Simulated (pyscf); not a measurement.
Optimised with ωB97X-D3(BJ)/def2-SVP in PySCF.

Question: What are the homolytic bond dissociation enthalpies (298 K) of F–CH(F)–CH₂–C(F)(F)–F (SMILES FC(F)CC(F)(F)F) at ωB97M-D3(BJ)/def2-TZVP, weakest first?

Answer: C–C to F–CH•–F + •H₂C–C(F)(F)–F: 94.3 kcal/mol; C–C to •H₂C–CH(F)–F + F–C•(F)–F: 99.5 kcal/mol; C–H to F–C•(F)–CH₂–C(F)(F)–F + H•: 101.1 kcal/mol; C–H to F–CH(F)–CH•–C(F)(F)–F + H•: 104.3 kcal/mol; C–F to F• + F–CH•–CH₂–C(F)(F)–F: 118.1 kcal/mol; C–F to F–C•(F)–CH₂–CH(F)–F + F•: 125.6 kcal/mol. Ring and multiple bonds, and those that leave no two simple radicals, are not listed. •H₂C–CH(F)–F lies 5.4 kcal/mol over its isomer H₃C–C•(F)–F, and others may lie lower still (electronic energy, ωB97M-D3(BJ)). F–C•(F)–CH₂–CH(F)–F lies 7.3 kcal/mol over its isomer H₃C–C•(F)–C(F)(F)–F, and others may lie lower still (electronic energy, ωB97M-D3(BJ)). Other isomers of F–CH•–CH₂–C(F)(F)–F, •H₂C–C(F)(F)–F, F–C•(F)–CH₂–C(F)(F)–F, F–CH(F)–CH•–C(F)(F)–F were not searched in full and may lie lower. Left out: the spin-orbit lowering of F.
